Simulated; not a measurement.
Nudged elastic band run: BH$_{6}$N

Input:

```yaml
crystal:
  periodic: [false, false, false]
  atoms:
    - { symbol: B, position_ang: [-0.206942, -0.790517, -0.163715] }
    - { symbol: H, position_ang: [0.402959, -1.083174, -1.184174] }
    - { symbol: H, position_ang: [-1.422034, -0.785831, -0.313615] }
    - { symbol: H, position_ang: [0.155001, -1.432022, 0.814248] }
    - { symbol: H, position_ang: [1.204962, 0.856885, 0.29866] }
    - { symbol: "N", position_ang: [0.199055, 0.760448, 0.15749] }
    - { symbol: H, position_ang: [-0.066996, 1.377894, -0.610009] }
    - { symbol: H, position_ang: [-0.266102, 1.096316, 1.001213] }
basis:
  gaussian: { orbitals: def2-SVP }
hamiltonian:
  xc: pbe0
  dispersion: d4
neb:
  order_check: false
  images: 2
  f_tol: 0.03
  max_iterations: 60
  climbing: true
  final_atoms:
    - { symbol: B, position_ang: [-1.04754917, -0.67335502, 0.52304922] }
    - { symbol: H, position_ang: [2.52198496, 0.24954044, -1.5508846] }
    - { symbol: H, position_ang: [-1.88563675, -0.99797148, -0.28646456] }
    - { symbol: H, position_ang: [-0.75183382, -1.38424074, 1.45601255] }
    - { symbol: H, position_ang: [1.8728439, 0.17297526, -1.15967972] }
    - { symbol: "N", position_ang: [-0.40347217, 0.5490442, 0.37500318] }
    - { symbol: H, position_ang: [-0.60698172, 1.19670602, -0.37580749] }
    - { symbol: H, position_ang: [0.30054777, 0.88730032, 1.01886942] }
  initial_path:
    images:
      - { positions_ang: [[-0.206942, -0.790517, -0.163715], [0.402959, -1.083174, -1.184174], [-1.422034, -0.785831, -0.313615], [0.155001, -1.432022, 0.814248], [1.204962, 0.856885, 0.29866], [0.199055, 0.760448, 0.15749], [-0.066996, 1.377894, -0.610009], [-0.266102, 1.096316, 1.001213]] }
      - { positions_ang: [[-0.25983072, -0.76296358, -0.0702995], [0.79091937, -0.93901943, -0.95188973], [-1.27816501, -0.84924183, -0.59032578], [-0.05646578, -1.36765312, 0.92272024], [0.95179926, 0.31358214, -0.22735725], [0.16135107, 0.91397776, 0.17093541], [-0.39961251, 1.5138488, -0.35482824], [0.08990731, 1.17746825, 1.10114285]] }
      - { positions_ang: [[-0.54003311, -0.72390959, 0.15862191], [1.49726136, -0.49478128, -1.07412659], [-1.43269926, -0.91995532, -0.58127564], [-0.35874405, -1.35172603, 1.13664176], [1.17442656, 0.08561223, -0.71347049], [-0.03949132, 0.84350983, 0.24343981], [-0.57960775, 1.4534528, -0.27676107], [0.27879057, 1.10779636, 1.10702832]] }
      - { positions_ang: [[-1.04754917, -0.67335502, 0.52304922], [2.52198496, 0.24954044, -1.5508846], [-1.88563675, -0.99797148, -0.28646456], [-0.75183382, -1.38424074, 1.45601255], [1.8728439, 0.17297526, -1.15967972], [-0.40347217, 0.5490442, 0.37500318], [-0.60698172, 1.19670602, -0.37580749], [0.30054777, 0.88730032, 1.01886942]] }
```

Command:

```bash
$ dft run input.yaml --threads 1 --pin off --max-ram 2048MiB --backend cpu --events-out ev --progress --plain --runs-dir out
```

Output, in part (warnings, iteration lines, the closing report on the highest movable image, with atoms numbered from 0):

```
NEB end point (image 0): max|allowed force component| = 1.281e-2 eV/Å (the criterion of neb.relax_end_points is 1.000e-2)
NEB end point (image 3): max|allowed force component| = 1.808e-2 eV/Å (the criterion of neb.relax_end_points is 1.000e-2)
NEB iter   1: max|band force component| = 6.950e0 eV/Å  barrier→ = 2.2310 eV  barrier← = 2.0598 eV  Δτ_max = 0.1989 Å  (83 SCF iters)
NEB iter   2: max|band force component| = 3.703e0 eV/Å  barrier→ = 0.8663 eV  barrier← = 0.6951 eV  Δτ_max = 0.1938 Å  (49 SCF iters)
NEB iter   3: max|band force component| = 9.893e0 eV/Å  barrier→ = 1.0584 eV  barrier← = 0.8872 eV  Δτ_max = 0.0991 Å  (50 SCF iters)
NEB iter   4: max|band force component| = 1.287e0 eV/Å  barrier→ = 0.4043 eV  barrier← = 0.2331 eV  Δτ_max = 0.1983 Å  (47 SCF iters)
NEB iter   5: max|band force component| = 6.214e-1 eV/Å  barrier→ = 0.4472 eV  barrier← = 0.2760 eV  Δτ_max = 0.0588 Å  (45 SCF iters)
NEB iter   6: max|band force component| = 8.383e-1 eV/Å  barrier→ = 0.3457 eV  barrier← = 0.1745 eV  CI = image 1  Δτ_max = 0.2000 Å  (44 SCF iters)
NEB iter   7: max|band force component| = 3.176e0 eV/Å  barrier→ = 0.9526 eV  barrier← = 0.7814 eV  CI = image 1  Δτ_max = 0.1006 Å  (46 SCF iters)
NEB iter   8: max|band force component| = 3.215e0 eV/Å  barrier→ = 1.1101 eV  barrier← = 0.9390 eV  CI = image 1  Δτ_max = 0.2000 Å  (42 SCF iters)
NEB iter   9: max|band force component| = 2.917e0 eV/Å  barrier→ = 1.5512 eV  barrier← = 1.3800 eV  CI = image 1  Δτ_max = 0.2000 Å  (45 SCF iters)
NEB iter  10: max|band force component| = 1.744e0 eV/Å  barrier→ = 1.9383 eV  barrier← = 1.7672 eV  CI = image 1  Δτ_max = 0.1974 Å  (45 SCF iters)
NEB iter  11: max|band force component| = 1.415e0 eV/Å  barrier→ = 2.1105 eV  barrier← = 1.9393 eV  CI = image 1  Δτ_max = 0.1988 Å  (47 SCF iters)
NEB iter  12: max|band force component| = 2.158e0 eV/Å  barrier→ = 2.0381 eV  barrier← = 1.8669 eV  CI = image 1  Δτ_max = 0.0951 Å  (48 SCF iters)
NEB iter  13: max|band force component| = 2.284e0 eV/Å  barrier→ = 2.0081 eV  barrier← = 1.8369 eV  CI = image 1  Δτ_max = 0.0936 Å  (48 SCF iters)
NEB iter  14: max|band force component| = 1.541e0 eV/Å  barrier→ = 1.8404 eV  barrier← = 1.6692 eV  CI = image 1  Δτ_max = 0.1875 Å  (48 SCF iters)
NEB iter  15: max|band force component| = 1.598e0 eV/Å  barrier→ = 1.5455 eV  barrier← = 1.3743 eV  CI = image 1  Δτ_max = 0.1888 Å  (47 SCF iters)
NEB iter  16: max|band force component| = 7.478e-1 eV/Å  barrier→ = 1.6650 eV  barrier← = 1.4939 eV  CI = image 1  Δτ_max = 0.1452 Å  (47 SCF iters)
NEB iter  17: max|band force component| = 6.931e-1 eV/Å  barrier→ = 1.6358 eV  barrier← = 1.4647 eV  CI = image 1  Δτ_max = 0.0510 Å  (46 SCF iters)
NEB iter  18: max|band force component| = 6.824e-1 eV/Å  barrier→ = 1.6230 eV  barrier← = 1.4518 eV  CI = image 1  Δτ_max = 0.0258 Å  (44 SCF iters)
NEB iter  19: max|band force component| = 1.677e-1 eV/Å  barrier→ = 1.6141 eV  barrier← = 1.4429 eV  CI = image 1  Δτ_max = 0.0166 Å  (42 SCF iters)
NEB iter  20: max|band force component| = 1.561e-1 eV/Å  barrier→ = 1.6151 eV  barrier← = 1.4439 eV  CI = image 1  Δτ_max = 0.0113 Å  (42 SCF iters)
NEB iter  21: max|band force component| = 9.074e-2 eV/Å  barrier→ = 1.6132 eV  barrier← = 1.4421 eV  CI = image 1  Δτ_max = 0.0210 Å  (39 SCF iters)
NEB iter  22: max|band force component| = 9.310e-2 eV/Å  barrier→ = 1.6114 eV  barrier← = 1.4403 eV  CI = image 1  Δτ_max = 0.0151 Å  (37 SCF iters)
NEB iter  23: max|band force component| = 4.113e-2 eV/Å  barrier→ = 1.6108 eV  barrier← = 1.4396 eV  CI = image 1  Δτ_max = 0.0070 Å  (39 SCF iters)
NEB iter  24: max|band force component| = 2.454e-2 eV/Å  barrier→ = 1.6106 eV  barrier← = 1.4395 eV  CI = image 1  Δτ_max = 0.0000 Å  (78 SCF iters)
Total energy: -2258.10891808 eV, -82.9839721384 hartree
Atom 0 at    -0.270615    -0.603938    -0.033588 Å, force     0.012044     0.024002    -0.009730 eV/Å
Atom 1 at     0.837068    -0.931755    -0.788658 Å, force    -0.006813     0.008121     0.006459 eV/Å
Atom 2 at    -1.174549    -0.786222    -0.818664 Å, force    -0.002389    -0.002108     0.001844 eV/Å
Atom 3 at    -0.155697    -1.341557     0.919972 Å, force    -0.000443    -0.002034     0.001423 eV/Å
Atom 4 at     0.871441     0.018031    -0.508889 Å, force    -0.000787    -0.005056    -0.001855 eV/Å
Atom 5 at     0.080814     0.899856     0.238630 Å, force    -0.004919    -0.017146     0.006555 eV/Å
Atom 6 at    -0.508669     1.597089    -0.199252 Å, force    -0.000912    -0.006083    -0.009518 eV/Å
Atom 7 at     0.320110     1.148494     1.190547 Å, force     0.004219     0.000304     0.004822 eV/Å
Dipole moment:     0.136024     0.428554     0.057844 e Å
```

The forces met the threshold. Neighbouring images differ by up to 1.6 eV, so the band resolves the path poorly. Another band between the same ends (7 images) ends at a top of the same energy, where a vibrational analysis finds 1 clearly imaginary mode. So few images can step over the top or miss a turn of the path. The orbitals stay closed-shell, which can raise the energy where a bond breaks towards radicals; this wasn't checked here.

Final band (atoms are numbered from 1 in the order of the input):

```
image  path coordinate (Å)  energy (kJ/mol)  B1–H2 (Å)  H5–N6 (Å)  H2–H5 (Å)
    0                 0.00              0.0       1.22       1.02       2.57
    1                 1.77            155.4       1.38       1.40       0.99
    2                 3.53             20.1       3.14       2.74       0.76
    3                 5.28             16.5       4.23       2.77       0.76
```

The run took 46 s on 1 thread of Arm Neoverse V2 (shared host), peak memory 0.1 GiB.
